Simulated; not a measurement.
# How the TO phonon frequency at X of zinc-blende InAs moves with the method

No measured value is used here.

```json
[
 {"level (code)": "LDA", "value (cm⁻¹)": "216", "cell (Å³/atom)": "27.35"},
 {"level (code)": "PBE", "value (cm⁻¹)": "198", "cell (Å³/atom)": "29.59"},
 {"level (code)": "PBEsol", "value (cm⁻¹)": "210", "cell (Å³/atom)": "28.20"},
 {"level (code)": "r²SCAN", "value (cm⁻¹)": "211", "cell (Å³/atom)": "28.49"}
]
```

LDA, PBE, PBEsol: the solid has no gap at this level, which affects its response. Each level is taken at its own relaxed cell. Cutoffs and k meshes differ between the levels. The program's density-functional and Hartree–Fock values are scalar-relativistic unless marked +SOC, with PAW data made under PBE.

The program is a code for electronic structure.
